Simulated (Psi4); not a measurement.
**BH2F (SMILES BF): B3LYP/6-311+G(d,p) (sweep point 7)**

Aim: the vertical electron affinity of BH2F at B3LYP/6-311+G** (sweep point 7), from 2 runs. 

Program for the calculation: Psi4 1.11.

## 1. The system as given

BH2F: 4 atoms, total charge 0, spin state singlet. SMILES: `BF`. Geometry: relaxed at PBE0-D4/def2-TZVP.

Bond lengths: B1–F2 1.317 Å, B1–H3 1.197 Å, B1–H4 1.198 Å. Angles: F2–B1–H3 117.8°, F2–B1–H4 117.8°, H3–B1–H4 124.4°.

## 2. The energy at B3LYP/6-311+G(d,p) (sweep point 7)

File input.dat:

```
memory 1.6 GB

molecule {
  0 1
  B     -0.05158952    -0.00755890    -0.05820356
  F      2.00537736    -0.56068174     1.22813301
  H     -1.91334770    -1.22662123     0.35186700
  H      0.06462863     1.68110036    -1.56015789
  units au
  symmetry c1
}

set {
  reference            rks
  puream               true
  scf_type             pk
  dft_radial_points    99
  dft_spherical_points 590
}

energy_value, wavefunction = energy('b3lyp/6-311+G**', return_wfn=True)
```

Launch:

```
$ psi4 -i input.dat -o output.dat -n 1
```

output.dat:

```text
[...]
  Running in c1 symmetry.
[...]
  Nuclear repulsion =   27.175758523276198
[...]
  Multiplicity = 1
[...]
  Nalpha       = 8
  Nbeta        = 8
[...]
    Number of basis functions: 56
[...]
   @RKS iter   1:  -125.90951172555033   -5.01226e-01   6.99217e-03 ADIIS/DIIS
[...]
   @RKS iter   7:  -125.96989968325821   -2.08038e-09   2.07810e-07 DIIS
[...]
    Orbital Energies [Eh]
    ---------------------
    Doubly Occupied:
       1A    -24.703143     2A     -6.816033     3A     -1.234720
       4A     -0.577593     5A     -0.491878     6A     -0.475975
       7A     -0.458910     8A     -0.337711
[...]
  @RKS Final Energy:  -125.96989968325821
   => Energetics <=
    Nuclear Repulsion Energy =             27.1757585232761976
    One-Electron Energy =                -227.2232535977890109
    Two-Electron Energy =                  86.4321551054780031
    DFT Exchange-Correlation Energy =     -12.3545597142233916
    Empirical Dispersion Energy =           0.0000000000000000
    VV10 Nonlocal Energy =                  0.0000000000000000
    Total Energy =                       -125.9698996832582054
[...]
 Multipole Moments:
 ------------------------------------------------------------------------------------
     Multipole            Electronic (a.u.)      Nuclear  (a.u.)        Total (a.u.)
 ------------------------------------------------------------------------------------
 L = 1.  Multiply by 2.5417464519 to convert [e a0] to [Debye]
 Dipole X            :          1.6102341           -1.8791707           -0.2689366
 Dipole Y            :         -0.4331697            0.5054210            0.0722513
 Dipole Z            :          1.0071942           -1.1752995           -0.1681053
 Magnitude           :                                                    0.3252792
[...]
```

It took 6.3 s on 1 thread of AMD EPYC 7R43 (Zen 3), shared host; peak memory 0.56 GiB.

## 3. The doublet anion

File calc.inp:

```
memory 1600 MB

molecule {
  -1 2
  B     -0.05158952    -0.00755890    -0.05820356
  F      2.00537736    -0.56068174     1.22813301
  H     -1.91334770    -1.22662123     0.35186700
  H      0.06462863     1.68110036    -1.56015789
  units au
  symmetry c1
}

set {
  basis                6-311+G**
  reference            uks
  puream               true
  scf_type             pk
  dft_radial_points    99
  dft_spherical_points 590
  maxiter              150
}

E = energy("b3lyp")
```

Launch:

```
$ psi4 -n 1 calc.inp calc.out
```

calc.out:

```text
[...]
  Running in c1 symmetry.
[...]
  Nuclear repulsion =   27.175758523276198
[...]
  Multiplicity = 2
[...]
  Nalpha       = 9
  Nbeta        = 8
[...]
    Number of basis functions: 56
[...]
   @UKS iter   1:  -125.71847752718988   -3.10192e-01   1.08694e-02 DIIS/ADIIS
[...]
   @UKS iter   9:  -125.95071720939758   -1.15478e-08   2.46569e-07 DIIS
[...]
   @S^2 Observed:                7.512447172E-01
[...]
    Orbital Energies [Eh]
    ---------------------
    Alpha Occupied:
       1A    -24.470595     2A     -6.561786     3A     -1.009022
       4A     -0.354985     5A     -0.268398     6A     -0.258221
       7A     -0.231457     8A     -0.111785     9A      0.086188
    Alpha Virtual:
      10A      0.148013    11A      0.159980    12A      0.164489
      13A      0.189839    14A      0.304241    15A      0.345943
      16A      0.359343    17A      0.394363    18A      0.419829
      19A      0.436772    20A      0.519112    21A      0.557741
      22A      0.561875    23A      0.596064    24A      0.706112
      25A      0.734433    26A      0.740668    27A      0.960811
[...]
  @UKS Final Energy:  -125.95071720939758
   => Energetics <=
    Nuclear Repulsion Energy =             27.1757585232761976
    One-Electron Energy =                -230.8744843564516884
    Two-Electron Energy =                  90.2445026750915957
    DFT Exchange-Correlation Energy =     -12.4964940513136806
    Empirical Dispersion Energy =           0.0000000000000000
    VV10 Nonlocal Energy =                  0.0000000000000000
    Total Energy =                       -125.9507172093975811
[...]
 Multipole Moments:
 ------------------------------------------------------------------------------------
     Multipole            Electronic (a.u.)      Nuclear  (a.u.)        Total (a.u.)
 ------------------------------------------------------------------------------------
 L = 1.  Multiply by 2.5417464519 to convert [e a0] to [Debye]
 Dipole X            :          3.0142674           -1.8791707            1.1350967
 Dipole Y            :         -0.8107735            0.5054210           -0.3053525
 Dipole Z            :          1.8851794           -1.1752995            0.7098799
 Magnitude           :                                                    1.3731766
[...]
```

Wall time 11 s (1 thread of AMD EPYC 7R43 (Zen 3), shared host); peak memory 0.57 GiB.

## 4. Outcome

Level: B3LYP/6-311+G** (sweep point 7).

| quantity | value |
| --- | --- |
| singlet BH2F: total energy | -125.96990 Eh |
| singlet BH2F: dipole moment | 0.83 D |
| singlet BH2F: HOMO energy | -9.19 eV |
| singlet BH2F: LUMO energy | -1.56 eV |
| singlet BH2F: HOMO–LUMO gap | 7.62 eV |
| doublet anion: total energy | -125.95072 Eh |
| doublet anion: HOMO energy (highest over α and β) | 2.35 eV |
| doublet anion: LUMO energy (lowest over α and β) | 4.03 eV |
| doublet anion: ⟨S²⟩ | 0.751 |
| vertical electron affinity (to the doublet anion) | -0.522 eV |

What this shows: The anion lies 0.52 eV (12.0 kcal/mol) above the neutral: the electron isn't bound at this level, and such a value depends on the basis. The HOMO (doublet anion) lies at positive energy, 2.35 eV; only total energies tell whether the electron is bound.
